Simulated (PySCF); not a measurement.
# C4H5F (SMILES C=C=CCF): levels of theory compared

Aim: a comparison of 6 runs (HF/3-21G, HF/def2-SVP, HF/aug-cc-pVDZ, B3LYP/6-31G*, BP86/def2-SVP, PBE0/def2-SVP) of C4H5F. 

The results are computed with PySCF 2.14.0.

### 1 Starting point

The species is C4H5F (10 atoms), meant as a singlet with charge 0. SMILES: `C=C=CCF`. Geometry: relaxed at PBE0-D4/def2-TZVP. This is one conformer, not always the lowest.

Bond lengths: C1–C2 1.299 Å, C2–C3 1.302 Å, C3–C4 1.492 Å, C4–F5 1.387 Å, C1–H6 1.085 Å, C1–H7 1.085 Å, C3–H8 1.087 Å, C4–H9 1.095 Å, C4–H10 1.092 Å. Some angles: C1–C2–C3 179.2°, C2–C3–C4 123.0°, C3–C4–F5 110.2°, C2–C1–H6 121.0°, C2–C1–H7 121.2°, C2–C3–H8 119.8°, C4–C3–H8 117.2°, C3–C4–H9 110.9°, C3–C4–H10 111.0°, F5–C4–H9 106.9°.

### 2 Energy and forces at HF/3-21G (run 1)

Contents of job.py:

```python
# C=C=CCF
from pyscf import gto

molecule = gto.M(
    atom='''
C    0.198200   1.242700   1.677000
C   -0.113600   0.304900   0.834600
C   -0.427100  -0.623200  -0.022400
C    0.077300  -0.635800  -1.426200
F    0.795900  -1.797000  -1.666300
H    1.062700   1.147400   2.325700
H   -0.397600   2.145700   1.759600
H   -1.091000  -1.431500   0.274800
H   -0.753400  -0.621800  -2.139300
H    0.731800   0.217700  -1.614600
''',
    charge=0,
    max_memory=1860,
    basis='3-21g',
    verbose=4,
)

mf = molecule.RHF()
mf.conv_tol = 1e-10
mf.kernel()
if not mf.converged:
    mf = mf.newton().run(mf.mo_coeff, mf.mo_occ)

etot = mf.e_tot
print(f'total energy: {etot:.8f} hartree')
grad = mf.nuc_grad_method().kernel()
dip = mf.dip_moment()
pop, q = mf.mulliken_pop()
```

The run is started by

```
$ OMP_NUM_THREADS=1 python job.py
```

What it wrote:

```text
PySCF version 2.14.0

[... 68 lines left out ...]
converged SCF energy = -252.352310189727
total energy: -252.35231019 hartree
[... 11 lines left out ...]
Dipole moment(X, Y, Z, Debye): -1.11473,  2.00907,  0.67807
[... 27 lines left out ...]
pop of  2 C 3pz           0.28010
pop of  3 C 1s            1.98782
pop of  3 C 2s            0.37771
pop of  3 C 3s            0.98591
pop of  3 C 2px           0.53344
pop of  3 C 2py           0.44969
pop of  3 C 2pz           0.56895
pop of  3 C 3px           0.44116
pop of  3 C 3py           0.28707
pop of  3 C 3pz           0.35712
pop of  4 F 1s            1.98510
pop of  4 F 2s            0.44348
pop of  4 F 3s            1.55681
pop of  4 F 2px           0.83718
pop of  4 F 2py           0.72499
pop of  4 F 2pz           0.89570
pop of  4 F 3px           0.99827
pop of  4 F 3py           0.92804
pop of  4 F 3pz           1.03829
pop of  5 H 1s            0.46123
pop of  5 H 2s            0.29047
pop of  6 H 1s            0.46189
pop of  6 H 2s            0.29430
pop of  7 H 1s            0.46054
pop of  7 H 2s            0.27376
pop of  8 H 1s            0.48597
pop of  8 H 2s            0.30856
pop of  9 H 1s            0.48574
pop of  9 H 2s            0.29894
 ** Mulliken atomic charges  **
charge of    0C =     -0.45604
charge of    1C =      0.03203
charge of    2C =     -0.35786
charge of    3C =      0.01113
charge of    4F =     -0.40787
charge of    5H =      0.24830
charge of    6H =      0.24381
charge of    7H =      0.26570
charge of    8H =      0.20547
charge of    9H =      0.21532
```

Run time: 4.2 s. Hardware: 1 thread of Intel Xeon at 2.50GHz (Skylake/Cascade Lake), shared host; peak memory 0.13 GiB.

### 3 Energy and forces at HF/def2-SVP (run 2)

Contents of calc.py:

```python
import pyscf.grad
from pyscf import gto

mol = gto.Mole()
mol.atom = '''
C      0.374544     2.348363     3.169071
C     -0.214673     0.576177     1.577165
C     -0.807102    -1.177677    -0.042330
C      0.146076    -1.201488    -2.695127
F      1.504033    -3.395838    -3.148851
H      2.008212     2.168272     4.394936
H     -0.751355     4.054785     3.325162
H     -2.061691    -2.705143     0.519297
H     -1.423720    -1.175032    -4.042691
H      1.382902     0.411393    -3.051152
'''
mol.basis = 'def2-svp'
mol.verbose = 4
mol.spin = 0
mol.max_memory = 1860
mol.charge = 0
mol.unit = 'bohr'
mol.build()

hf = mol.RHF()
hf.conv_tol = 1e-10
hf.kernel()
if not hf.converged:
    hf = hf.newton().run(hf.mo_coeff, hf.mo_occ)

energy = hf.e_tot
print('Final energy', energy)
grad = hf.Gradients().kernel()
dip = hf.dip_moment()
pop, q = hf.mulliken_pop()
```

The run is started by

```
$ OMP_NUM_THREADS=1 python calc.py
```

What it wrote:

```text
PySCF version 2.14.0

[... 68 lines left out ...]
converged SCF energy = -253.554435960328
Final energy -253.55443596032805
[... 11 lines left out ...]
Dipole moment(X, Y, Z, Debye): -1.05600,  1.90258,  0.61755
[... 67 lines left out ...]
pop of  4 F 3dyz          0.00113
pop of  4 F 3dz^2         0.00113
pop of  4 F 3dxz          0.00051
pop of  4 F 3dx2-y2       0.00174
pop of  5 H 1s            0.73746
pop of  5 H 2s            0.14300
pop of  5 H 2px           0.01403
pop of  5 H 2py           0.00351
pop of  5 H 2pz           0.00954
pop of  6 H 1s            0.73841
pop of  6 H 2s            0.14506
pop of  6 H 2px           0.00861
pop of  6 H 2py           0.01460
pop of  6 H 2pz           0.00386
pop of  7 H 1s            0.74095
pop of  7 H 2s            0.14548
pop of  7 H 2px           0.00991
pop of  7 H 2py           0.01259
pop of  7 H 2pz           0.00368
pop of  8 H 1s            0.77427
pop of  8 H 2s            0.16879
pop of  8 H 2px           0.01223
pop of  8 H 2py           0.00236
pop of  8 H 2pz           0.01011
pop of  9 H 1s            0.77272
pop of  9 H 2s            0.16739
pop of  9 H 2px           0.00868
pop of  9 H 2py           0.01212
pop of  9 H 2pz           0.00399
 ** Mulliken atomic charges  **
charge of    0C =     -0.16979
charge of    1C =      0.04141
charge of    2C =     -0.24866
charge of    3C =      0.44187
charge of    4F =     -0.40147
charge of    5H =      0.09246
charge of    6H =      0.08946
charge of    7H =      0.08738
charge of    8H =      0.03224
charge of    9H =      0.03511
```

Wall time 18 s (1 thread of Intel Xeon at 2.50GHz (Skylake/Cascade Lake), shared host); peak memory 0.2 GiB.

Runs 3 to 5 aren't shown in full; the table further down has their settings and results.

### 4 Energy and gradient at PBE0/def2-SVP (run 6)

Contents of job.py:

```python
import pyscf.grad
from pyscf import gto, dft

system = gto.M(
    atom=[
    ('C', (0.198200, 1.242700, 1.677000)),
    ('C', (-0.113600, 0.304900, 0.834600)),
    ('C', (-0.427100, -0.623200, -0.022400)),
    ('C', (0.077300, -0.635800, -1.426200)),
    ('F', (0.795900, -1.797000, -1.666300)),
    ('H', (1.062700, 1.147400, 2.325700)),
    ('H', (-0.397600, 2.145700, 1.759600)),
    ('H', (-1.091000, -1.431500, 0.274800)),
    ('H', (-0.753400, -0.621800, -2.139300)),
    ('H', (0.731800, 0.217700, -1.614600)),
],
    verbose=4,
    max_memory=1860,
    basis='def2-svp',
)

mf = dft.RKS(system)
mf.xc = 'pbe0'
mf.grids.level = 5
mf.conv_tol = 1e-10
mf.kernel()
if not mf.converged:
    mf = mf.newton().run(mf.mo_coeff, mf.mo_occ)

e_final = mf.e_tot
print('E = %.10f Eh' % e_final)
grad = mf.Gradients().kernel()
mf.analyze()
```

The run is started by

```
$ OMP_NUM_THREADS=1 python job.py
```

What it wrote:

```text
PySCF version 2.14.0

[... 95 lines left out ...]
Nuclear Repulsion Energy =             151.667149778708904
[... 10 lines left out ...]
MO #5   energy= -10.249306083591   occ= 2
[... 8 lines left out ...]
MO #14  energy= -0.466049291392946 occ= 2
[... 8 lines left out ...]
MO #23  energy= 0.107639014378681  occ= 0
[... 8 lines left out ...]
MO #32  energy= 0.455491149924129  occ= 0
[... 8 lines left out ...]
MO #41  energy= 0.652719369992454  occ= 0
[... 8 lines left out ...]
MO #50  energy= 0.92381965054437   occ= 0
[... 8 lines left out ...]
MO #59  energy= 1.49620016620084   occ= 0
[... 8 lines left out ...]
MO #68  energy= 1.83981243964819   occ= 0
[... 8 lines left out ...]
MO #77  energy= 2.23695582274609   occ= 0
[... 8 lines left out ...]
MO #86  energy= 2.88620961680892   occ= 0
[... 8 lines left out ...]
MO #95  energy= 3.78277815042449   occ= 0
[... 69 lines left out ...]
pop of  4 F 3dz^2         0.00051
pop of  4 F 3dxz          0.00026
pop of  4 F 3dx2-y2       0.00087
pop of  5 H 1s            0.85444
pop of  5 H 2s            0.01009
pop of  5 H 2px           0.00096
pop of  5 H 2py           0.00012
pop of  5 H 2pz           0.00059
pop of  6 H 1s            0.85629
pop of  6 H 2s            0.00998
pop of  6 H 2px           0.00054
pop of  6 H 2py           0.00095
pop of  6 H 2pz           0.00016
pop of  7 H 1s            0.85972
pop of  7 H 2s            0.01058
pop of  7 H 2px           0.00064
pop of  7 H 2py           0.00081
pop of  7 H 2pz           0.00024
pop of  8 H 1s            0.88352
pop of  8 H 2s            0.00959
pop of  8 H 2px           0.00077
pop of  8 H 2py           0.00022
pop of  8 H 2pz           0.00078
pop of  9 H 1s            0.88125
pop of  9 H 2s            0.01001
pop of  9 H 2px           0.00077
pop of  9 H 2py           0.00080
pop of  9 H 2pz           0.00013
 ** Mulliken atomic charges  **
charge of    0C =     -0.27433
charge of    1C =      0.03946
charge of    2C =     -0.16663
charge of    3C =      0.11219
charge of    4F =     -0.31674
charge of    5H =      0.13380
charge of    6H =      0.13207
charge of    7H =      0.12802
charge of    8H =      0.10512
charge of    9H =      0.10703
Dipole moment(X, Y, Z, Debye): -0.89950,  1.58181,  0.52121
```

It took 67 s on 1 thread of Intel Xeon at 2.50GHz (Skylake/Cascade Lake), shared host; peak memory 0.96 GiB.

### 5 All runs side by side

```csv
run,level,integration grid,energy (Eh),dipole moment (D),HOMO energy (eV),LUMO energy (eV),wall time
1,HF/3-21G,–,-252.352310,2.40,-10.41,4.40,4.2 s
2,HF/def2-SVP,–,-253.554436,2.26,-10.51,4.11,18 s
3,HF/aug-cc-pVDZ,–,-253.781245,2.18,-10.49,0.94,1.7 min
4,B3LYP/6-31G* (spherical functions),5,-255.194333,1.79,-7.31,0.20,62 s
5,BP86/def2-SVP,5,-255.004556,1.71,-6.63,-0.95,68 s
6,PBE0/def2-SVP,5,-254.724133,1.89,-7.80,0.12,67 s
```

### 6 Results

| quantity | value |
| --- | --- |
| run 6: total energy | -254.72413 Eh |
| run 6: dipole moment | 1.89 D |
| run 6: HOMO energy | -7.80 eV |
| run 6: LUMO energy | 0.12 eV |
| run 6: HOMO–LUMO gap | 7.92 eV |
| run 6: largest force on an atom | 0.728 eV/Å |

What this shows: The dipole moment (its size) runs from 1.71 D (BP86/def2-SVP) to 2.40 D (HF/3-21G). The two ends differ in method and basis. The HOMO–LUMO gap runs from 5.68 eV (BP86/def2-SVP) to 14.81 eV (HF/3-21G). Totals of different functionals can't be ranked against each other. All runs together took 5.4 min, the longest 1.7 min.
